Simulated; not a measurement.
Input file:

```yaml
crystal:
  periodic: [false, false, false]
  atoms:
    - {symbol: Li, position_ang: [0.000000, 0.000000, 0.000000]}
    - {symbol: Na, position_ang: [0.000000, 0.000000, 3.318000]}
basis:
  gaussian: {orbitals: "6-31G*"}
correlation: {method: sc_nevpt2, electrons: outside_noble_gas, active_space: {window: {electrons: 2, orbitals: 2}, places: [1, 2]}}
```

```sh
$ dft run in.yaml --threads 1 --pin off --events-out ev --progress --plain --max-ram 2393MiB
```

(1) What does the program do with this input?

Answers

(1) Refused. The input was made wrong on purpose (two definitions of the active space), so the run isn't a sound calculation of what was asked.
```
Error: invalid value for `correlation.active_space`: name one of window, places and ras
```

Cost: the run behind this (2 atoms in its input) lasted 0.03 s of wall time on one thread of Intel Xeon at 2.8 GHz. The host was shared, and the program was a development build.
